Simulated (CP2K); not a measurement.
**GFN1-xTB run of BH3O2 (SMILES OBO)**

Aim: the energy change on altering one bond length of BH3O2 at GFN1-xTB, from 2 runs. 

The calculation is run with CP2K 2026.2.

3 further runs of the same task are left out: 3 set aside as unsound or not needed.

## Step 1: Starting point

The species is BH3O2 (6 atoms), meant as a singlet with charge 0. As SMILES, `OBO`. Geometry: relaxed at PBE0-D4/def2-TZVP. This is one conformer, not always the lowest.

Bond lengths: O1–B2 1.356 Å, B2–O3 1.356 Å, O1–H4 0.958 Å, B2–H5 1.204 Å, O3–H6 0.958 Å. Angles: O1–B2–O3 116.8°, O1–B2–H5 121.6°, O3–B2–H5 121.6°, B2–O1–H4 112.7°, B2–O3–H6 112.7°.

## Step 2: Energy and forces at GFN1-xTB

Contents of molecule.xyz:

```xyz
6

O     -1.176200    -0.524500    -0.251800
B      0.049500     0.028100    -0.072900
O      0.580600    -0.053800     1.172500
H     -1.494700    -0.433500    -1.150600
H      0.637800     0.565600    -0.976100
H      1.445200     0.354100     1.232800
```

Contents of calc.inp:

```
&FORCE_EVAL
   METHOD Quickstep
   &DFT
      &QS
         METHOD XTB
         EPS_DEFAULT 1.0E-10
         &XTB
            GFN_TYPE TBLITE
            &TBLITE
               METHOD GFN1
            &END TBLITE
            CHECK_ATOMIC_CHARGES F
         &END XTB
      &END QS
      &POISSON
         PERIODIC NONE
         POISSON_SOLVER ANALYTIC
      &END POISSON
      &SCF
         SCF_GUESS ATOMIC
         EPS_SCF 1.0E-07
         MAX_SCF 150
         ADDED_MOS 2
         &DIAGONALIZATION
            ALGORITHM STANDARD
         &END DIAGONALIZATION
         &MIXING
            METHOD DIRECT_P_MIXING
            ALPHA 0.4
         &END MIXING
         &SMEAR ON
            METHOD FERMI_DIRAC
            ELECTRONIC_TEMPERATURE [K] 300
         &END SMEAR
      &END SCF
      &PRINT
         &MOMENTS
            PERIODIC F
            REFERENCE COM
            MAX_MOMENT 1
         &END MOMENTS
         &MO ON
            ENERGIES T
            OCCUPATION_NUMBERS T
            NDIGITS 6
            &EACH
               QS_SCF 0
            &END EACH
            ADD_LAST NUMERIC
         &END MO
         &HIRSHFELD OFF
         &END HIRSHFELD
      &END PRINT
   &END DFT
   &SUBSYS
      &CELL
         ABC 12.9 11.1 12.4
         PERIODIC NONE
      &END CELL
      &TOPOLOGY
         COORD_FILE_NAME molecule.xyz
         COORD_FILE_FORMAT XYZ
         &CENTER_COORDINATES
         &END CENTER_COORDINATES
      &END TOPOLOGY
   &END SUBSYS
   &PRINT
      &FORCES ON
      &END FORCES
   &END PRINT
&END FORCE_EVAL
&GLOBAL
   PROJECT calc
   RUN_TYPE ENERGY_FORCE
   PRINT_LEVEL MEDIUM
&END GLOBAL
```

On the command line:

```sh
$ OMP_NUM_THREADS=1 cp2k.psmp -i calc.inp -o calc.out
```

The program printed:

```text
CP2K| version string:                                       CP2K version 2026.2
[...]
 GLOBAL| Method name                                                        CP2K
[...]
 GLOBAL| Run type                                                   ENERGY_FORCE
[...]
                             - Atoms:                                          6
[...]
                             - Spherical basis functions:                     18
[...]
 Number of electrons:                                                         18
[...]
  *** SCF run converged in    11 steps ***
[...]
  Fermi energy:                                                -0.20605881139375
[...]
 TB_DIPOLE| Moment [Debye]          1.20989931       1.10528956      -1.85798326
 TB_DIPOLE| Derivative [a.u.]       0.00000000       0.00000000       0.00000000
[...]
 ENERGY| Total FORCE_EVAL ( QS ) energy [hartree]            -12.492210595139136
 FORCES| Atomic forces [hartree/bohr]
 FORCES|   Atom     x               y               z               |f|
 FORCES|      1 -1.40772145E-03  1.02171117E-03 -6.23002696E-03   6.46829261E-03
 FORCES|      2 -1.36566021E-03 -1.24668551E-03  2.12767793E-03   2.81891219E-03
 FORCES|      3  5.73250193E-03  2.93289546E-03 -4.46049011E-04   6.45464281E-03
 FORCES|      4 -3.75088437E-03 -1.83964240E-03 -1.04467172E-05   4.17774183E-03
 FORCES|      5 -3.81129671E-04 -3.50583058E-04  5.80936096E-04   7.78238430E-04
 FORCES|      6  1.17289378E-03 -5.17695653E-04  3.97790866E-03   4.17940737E-03
 FORCES| Sum     1.04733930E-16 -7.95804395E-17 -4.16333634E-17
 FORCES| Total atomic force                                       1.37969487E-16
[...]
```

Run time: 0.28 s. Hardware: 1 thread of Arm Neoverse V1, shared host.

## Step 3: The distorted shape

Contents of molecule.xyz:

```xyz
6

O     -1.764519    -1.062017     0.651429
B     -0.538819    -0.509417     0.830329
O     -0.007719    -0.591317     2.075729
H     -2.083019    -0.971017    -0.247371
H      0.637800     0.565600    -0.976100
H      0.856881    -0.183417     2.136029
```

Contents of qs.inp:

```
&GLOBAL
 PROJECT_NAME qs
 RUN_TYPE ENERGY_FORCE
 PRINT_LEVEL MEDIUM
&END

&FORCE_EVAL
 METHOD Quickstep
 &DFT
  # Quickstep
  &QS
   METHOD XTB
   EPS_DEFAULT 1.0E-10
   &XTB
    GFN_TYPE TBLITE
    &TBLITE
     METHOD GFN1
    &END
    CHECK_ATOMIC_CHARGES F
   &END
  &END
  # cluster boundary conditions
  &POISSON
   PERIODIC NONE
   POISSON_SOLVER ANALYTIC
  &END
  # SCF settings
  &SCF
   SCF_GUESS ATOMIC
   EPS_SCF 1.0E-07
   MAX_SCF 150
   ADDED_MOS 2
   &DIAGONALIZATION
    ALGORITHM STANDARD
   &END
   &MIXING
    METHOD DIRECT_P_MIXING
    ALPHA 0.4
   &END
   &SMEAR ON
    METHOD FERMI_DIRAC
    ELECTRONIC_TEMPERATURE [K] 300
   &END
  &END
  # extra output
  &PRINT
   &MOMENTS
    PERIODIC F
    REFERENCE COM
    MAX_MOMENT 1
   &END
   &MO ON
    ENERGIES T
    OCCUPATION_NUMBERS T
    NDIGITS 6
    &EACH
     QS_SCF 0
    &END
    ADD_LAST NUMERIC
   &END
   &HIRSHFELD OFF
   &END
  &END
 &END
 &SUBSYS
  &CELL
   ABC 12.9 11.6 13.1
   PERIODIC NONE
  &END
  &TOPOLOGY
   COORD_FILE_NAME molecule.xyz
   COORD_FILE_FORMAT XYZ
   &CENTER_COORDINATES
   &END
  &END
 &END
 # extra output
 &PRINT
  &FORCES ON
  &END
 &END
&END
```

On the command line:

```sh
$ OMP_NUM_THREADS=1 cp2k.psmp qs.inp > qs.out
```

The program printed:

```text
CP2K| version string:                                       CP2K version 2026.2
[...]
 GLOBAL| Method name                                                        CP2K
[...]
 GLOBAL| Run type                                                   ENERGY_FORCE
[...]
                             - Atoms:                                          6
[...]
                             - Spherical basis functions:                     18
[...]
 Number of electrons:                                                         18
[...]
  *** SCF run converged in    17 steps ***
[...]
  Fermi energy:                                                -0.33191273364329
[...]
 TB_DIPOLE| Moment [Debye]          0.22387965       0.20443289      -0.34414645
 TB_DIPOLE| Derivative [a.u.]       0.00000000       0.00000000       0.00000000
[...]
 ENERGY| Total FORCE_EVAL ( QS ) energy [hartree]            -12.362680499619461
 FORCES| Atomic forces [hartree/bohr]
 FORCES|   Atom     x               y               z               |f|
 FORCES|      1  1.42064367E-02  1.04952321E-02 -1.27916756E-02   2.18082486E-02
 FORCES|      2  5.50722671E-03  5.03043958E-03 -8.42450052E-03   1.12519810E-02
 FORCES|      3  6.50350566E-03  8.43051983E-03 -1.90436482E-02   2.18181068E-02
 FORCES|      4 -4.75840482E-03 -1.89738094E-03 -1.59799554E-03   5.36619610E-03
 FORCES|      5 -2.42965145E-02 -2.21991372E-02  3.73013308E-02   4.97444629E-02
 FORCES|      6  2.83775029E-03  1.40326671E-04  4.55648907E-03   5.36974030E-03
 FORCES| Sum     1.51354623E-16  3.15773883E-17 -1.21430643E-16
 FORCES| Total atomic force                                       1.96597952E-16
[...]
```

Run time: 0.28 s. Hardware: 1 thread of Arm Neoverse V1, shared host.

## Step 4: Results

Level: GFN1-xTB.

| quantity | value |
| --- | --- |
| first shape: total energy | -12.49221 Eh |
| first shape: dipole moment (from atomic charges alone) | 2.48 D |
| first shape: HOMO energy | -12.38 eV |
| first shape: LUMO energy | -4.71 eV |
| first shape: HOMO–LUMO gap | 7.67 eV |
| first shape: largest force on an atom | 0.333 eV/Å |
| distorted shape: total energy | -12.36268 Eh |
| distorted shape: dipole moment (from atomic charges alone) | 0.46 D |
| distorted shape: HOMO energy | -10.38 eV |
| distorted shape: LUMO energy | -8.14 eV |
| distorted shape: HOMO–LUMO gap | 2.25 eV |
| distorted shape: largest force on an atom | 2.558 eV/Å |
| energy change with the B2–H5 bond stretched from 1.204 to 2.409 Å | 3.525 eV |

What this shows: With the B2–H5 bond stretched from 1.204 to 2.409 Å the energy rises by 3.52 eV (81 kcal/mol). The first shape isn't relaxed at this level, so the change isn't measured from a minimum. The largest force (first shape) is 0.33 eV/Å: the shape isn't a stationary point for this species at this level. The dipole (first shape) comes from point charges on the atoms alone, without atomic dipoles, so it is partial. The dipole (distorted shape) comes from point charges on the atoms alone, without atomic dipoles, so it is partial.
